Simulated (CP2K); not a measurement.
# CClF3 (SMILES FC(F)(F)Cl): GFN1-xTB

Aim: the energy change on altering one bond length of CClF3 at GFN1-xTB, from 2 runs. 

The calculation is run with CP2K 2026.2.

4 further runs of the same task are left out: 4 that didn't finish.

### Step 1. The molecule

CClF3: 5 atoms, total charge 0, spin state singlet. As SMILES, `FC(F)(F)Cl`. Geometry: relaxed at PBE0-D4/def2-TZVP.

Bond lengths: F1–C2 1.322 Å, C2–F3 1.322 Å, C2–F4 1.322 Å, C2–Cl5 1.756 Å. Angles: F1–C2–F3 108.7°, F1–C2–F4 108.7°, F1–C2–Cl5 110.2°, F3–C2–F4 108.7°, F3–C2–Cl5 110.2°, F4–C2–Cl5 110.2°.

### Step 2. A single-point energy at GFN1-xTB

qs.inp reads:

```
&GLOBAL
   PROJECT qs
   RUN_TYPE ENERGY
   PRINT_LEVEL MEDIUM
&END GLOBAL

&FORCE_EVAL
   METHOD QS
   &DFT
      CHARGE 0
      MULTIPLICITY 1
      &QS
         METHOD XTB
         EPS_DEFAULT 1.0E-10
         &XTB
            GFN_TYPE TBLITE
            &TBLITE
               METHOD GFN1
            &END TBLITE
            CHECK_ATOMIC_CHARGES F
         &END XTB
      &END QS
      &POISSON
         PERIODIC NONE
         POISSON_SOLVER ANALYTIC
      &END POISSON
      &SCF
         SCF_GUESS ATOMIC
         EPS_SCF 1.0E-07
         MAX_SCF 150
         ADDED_MOS 2
         &DIAGONALIZATION
            ALGORITHM STANDARD
         &END DIAGONALIZATION
         &MIXING
            METHOD DIRECT_P_MIXING
            ALPHA 0.4
         &END MIXING
      &END SCF
      &PRINT
         &MOMENTS
            PERIODIC F
            REFERENCE COM
            MAX_MOMENT 1
         &END MOMENTS
         &MO ON
            ENERGIES T
            OCCUPATION_NUMBERS T
            NDIGITS 6
            &EACH
               QS_SCF 0
            &END EACH
            ADD_LAST NUMERIC
         &END MO
         &HIRSHFELD OFF
         &END HIRSHFELD
      &END PRINT
   &END DFT
   &SUBSYS
      &CELL
         ABC [angstrom] 18.1 18.5 18.1
         PERIODIC NONE
      &END CELL
      &COORD
         UNIT bohr
         F      0.4038345     0.0360938     2.5059658
         C     -0.0041574    -0.1559024     0.0493219
         F     -2.3614018    -0.8968640    -0.3157732
         F      1.5338907    -1.8878364    -0.8853367
         Cl     0.5221313     2.7652362    -1.4324124
      &END COORD
      &TOPOLOGY
         &CENTER_COORDINATES
         &END CENTER_COORDINATES
      &END TOPOLOGY
   &END SUBSYS
&END FORCE_EVAL
```

Run with:

```sh
$ OMP_NUM_THREADS=1 cp2k.psmp qs.inp > qs.out
```

What it wrote, shortened:

```text
CP2K| version string:                                       CP2K version 2026.2
[...]
 GLOBAL| Method name                                                        CP2K
[...]
 GLOBAL| Run type                                                         ENERGY
[...]
                             - Atoms:                                          5
[...]
                             - Spherical basis functions:                     25
[...]
 Number of electrons:                                                         32
[...]
  *** SCF run converged in    12 steps ***
[...]
  Fermi energy:                                                -0.27802381663338
[...]
 TB_DIPOLE| Moment [Debye]          0.18029918       0.99936747      -0.50675586
 TB_DIPOLE| Derivative [a.u.]       0.00000000       0.00000000       0.00000000
[...]
 ENERGY| Total FORCE_EVAL ( QS ) energy [hartree]            -21.798263258101247
[...]
```

Run time: 0.2 s. Hardware: 1 thread of Arm Neoverse V2, shared host.

### Step 3. The distorted shape at the same level

gas.inp reads:

```
&GLOBAL
    PROJECT gas
    RUN_TYPE ENERGY
    PRINT_LEVEL MEDIUM
&END

&FORCE_EVAL
    METHOD Quickstep
    &DFT
        &QS
            METHOD XTB
            EPS_DEFAULT 1.0E-10
            &XTB
                GFN_TYPE TBLITE
                &TBLITE
                    METHOD GFN1
                &END
                CHECK_ATOMIC_CHARGES F
            &END
        &END
        &POISSON
            PERIODIC NONE
            POISSON_SOLVER ANALYTIC
        &END
        &SCF
            SCF_GUESS ATOMIC
            EPS_SCF 1.0E-07
            MAX_SCF 250
            ADDED_MOS 8
            EPS_DIIS 1.0E-04
            &DIAGONALIZATION
                ALGORITHM STANDARD
            &END
            &MIXING
                METHOD DIRECT_P_MIXING
                ALPHA 0.4
            &END
            &SMEAR ON
                METHOD FERMI_DIRAC
                ELECTRONIC_TEMPERATURE [K] 300
            &END
        &END
        &PRINT
            &MOMENTS
                PERIODIC F
                REFERENCE COM
                MAX_MOMENT 1
            &END
            &MO ON
                ENERGIES T
                OCCUPATION_NUMBERS T
                NDIGITS 6
                &EACH
                    QS_SCF 0
                &END
                ADD_LAST NUMERIC
            &END
            &HIRSHFELD OFF
            &END
        &END
    &END
    &SUBSYS
        &CELL
            ABC 18.1 19.7 18.7
            PERIODIC NONE
        &END
        &COORD
            UNIT bohr
            F     -0.0171814    -2.3007378     3.6913135
            C     -0.4251733    -2.4927340     1.2346696
            F     -2.7824176    -3.2336956     0.8695745
            F      1.1128748    -4.2246679     0.3000110
            Cl     0.5221313     2.7652362    -1.4324124
        &END
        &TOPOLOGY
            &CENTER_COORDINATES
            &END
        &END
    &END
&END
```

Run with:

```sh
$ OMP_NUM_THREADS=1 cp2k.psmp -i gas.inp > gas.out 2>&1
```

What it wrote, shortened:

```text
CP2K| version string:                                       CP2K version 2026.2
[...]
 GLOBAL| Method name                                                        CP2K
[...]
 GLOBAL| Run type                                                         ENERGY
[...]
                             - Atoms:                                          5
[...]
                             - Spherical basis functions:                     25
[...]
 Number of electrons:                                                         32
[...]
  *** SCF run converged in   170 steps ***
[...]
  Fermi energy:                                                -0.46094622859727
[...]
 TB_DIPOLE| Moment [Debye]         -0.13884729      -0.77166271       0.39157998
 TB_DIPOLE| Derivative [a.u.]       0.00000000       0.00000000       0.00000000
[...]
 ENERGY| Total FORCE_EVAL ( QS ) energy [hartree]            -21.649279015455509
[...]
```

Wall time 0.36 s (1 thread of Arm Neoverse V2, shared host).

### Step 4. Summary of results

At GFN1-xTB:

| quantity | value |
| --- | --- |
| first shape: total energy | -21.79826 Eh |
| first shape: dipole moment (from atomic charges alone) | 1.13 D |
| first shape: HOMO energy | -13.71 eV |
| first shape: LUMO energy | -6.69 eV |
| first shape: HOMO–LUMO gap | 7.02 eV |
| distorted shape: total energy | -21.64928 Eh |
| distorted shape: dipole moment (from atomic charges alone) | 0.88 D |
| distorted shape: HOMO energy | -12.74 eV |
| distorted shape: LUMO energy | -12.36 eV |
| distorted shape: HOMO–LUMO gap | 0.38 eV |
| energy change with the C2–Cl5 bond stretched from 1.756 to 3.160 Å | 4.054 eV |

In words: One bond (distorted shape) is far stretched, which a spin-restricted single reference describes badly. With the C2–Cl5 bond stretched from 1.756 to 3.160 Å the energy rises by 4.05 eV (391 kJ/mol). The first shape isn't relaxed at this level, so the change isn't measured from a minimum. A restricted reference can't describe the breaking bond well at this length. The dipole (first shape) comes from point charges on the atoms alone, without atomic dipoles, so it is partial. The dipole (distorted shape) comes from point charges on the atoms alone, without atomic dipoles, so it is partial.
